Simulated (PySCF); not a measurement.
These 3 structures share the formula C6H8. The calculation used PBE0-D3(BJ)/def2-SVP geometry optimisation, gas phase in PySCF. One conformer each; no zero-point energy, no entropy. No frequencies were run at this level. Point groups hold within 0.08 Å.

**Question.** Order them by energy at this level, lowest first, and give relative energies in kJ/mol.
A. `[CH:1]#[C:2][CH:3]1[CH2:4][CH2:5][CH2:6]1` with C2–C3–C4–C5 -142°, C3–C4–C5–C6 20°, C4–C5–C6–C3 -20°, C2–C3–C6–C5 142°
B. `C1=C[C@@H]2C[C@@H]2C1`
C. `C=C1CCC1=C`

**Answer.** B (0.0), C (72.9), A (145.1).

As drawn, the lowest has a three-membered ring and a C=C bond outside aromatic rings, which the highest lacks; the highest has a four-membered ring and a C≡C bond, which the lowest lacks.

| SMILES | E (Eh) | E rel (kJ/mol) | dipole (D) | point group | A, B, C (MHz) |
| --- | --- | --- | --- | --- | --- |
| C1=C[C@@H]2C[C@@H]2C1 | -232.96651 | 0.0 | 0.27 | – | 6355, 4530, 3219 |
| C=C1CCC1=C | -232.93873 | 72.9 | 0.48 | C2v | 4957, 4095, 2308 |
| C#CC1CCC1 | -232.91124 | 145.1 | 0.80 | Cs | 9880, 2332, 2067 |

Time and hardware: 3 timed runs behind this (PBE0-D3(BJ)/def2-SVP geometry optimisation; inputs of 14 atoms) took 18 to 55 s of wall time each, on one thread of Arm Neoverse N1 or Arm Neoverse V1 (where recorded). Some hosts were shared with other jobs.
